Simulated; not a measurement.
Input (CAM-B3LYP/def2-TZVPD):

Input:
```yaml
crystal:
  periodic: [false, false, false]
  atoms:
    - {symbol: O, position_ang: [0.00087921, 0.00996717, 0.66372784]}
    - {symbol: C, position_ang: [-0.00069266, -0.00785239, -0.52290140]}
    - {symbol: H, position_ang: [0.00580988, 0.95150323, -1.10075038]}
    - {symbol: H, position_ang: [-0.00868758, -0.98412628, -1.07166392]}
basis:
  gaussian:
    orbitals: def2-TZVPD
hamiltonian:
  xc: {name: CAM-B3LYP}
total_charge: 1
magnetization: {spin_polarized: true, initial_magnetization: 1}
output: {forces: true}
```

Output:

```
Functional definition: CAM-B3LYP
integrals: 0.02 GiB planned
460 factors; their error is unknown
integrals: 0.05 GiB planned
192 factors; integrals over basis functions are off by at most 4.2e-5 eV
mean field: 0.28 GiB planned
mean field evaluation 1: about -3095.1367 eV, gradient 5.3e1 eV
mean field evaluation 2: about -3078.6582 eV, gradient 8.3e1 eV
mean field evaluation 4: about -3104.8723 eV, gradient 3.5e0 eV
mean field evaluation 8: about -3104.9571 eV, gradient 2.6e-1 eV
mean field evaluation 16: about -3104.9574 eV, gradient 5.8e-5 eV
mean field -3104.95744571 eV, -114.1050815141 hartree, gradient 5.8e-5 eV, S^2 0.759120; 0 other end points of the search recorded, 0 dependent functions left out
the calculation of the forces begins
reference -3104.95752288 eV, -114.1050843502 hartree; 8, 7 occupied and 87, 88 virtual orbitals, 460 factors
Total energy: -3104.95752288 eV, -114.1050843502 hartree
Atom 0 at     0.000879     0.009967     0.663728 Å, force    -0.000438    -0.004969    -0.330876 eV/Å
Atom 1 at    -0.000693    -0.007852    -0.522901 Å, force     0.000274     0.003107     0.206873 eV/Å
Atom 2 at     0.005810     0.951503    -1.100750 Å, force    -0.000053    -0.017090     0.062272 eV/Å
Atom 3 at    -0.008688    -0.984126    -1.071664 Å, force     0.000217     0.018952     0.061730 eV/Å
Dipole moment:    -0.000864    -0.009790    -0.651937 e Å
```
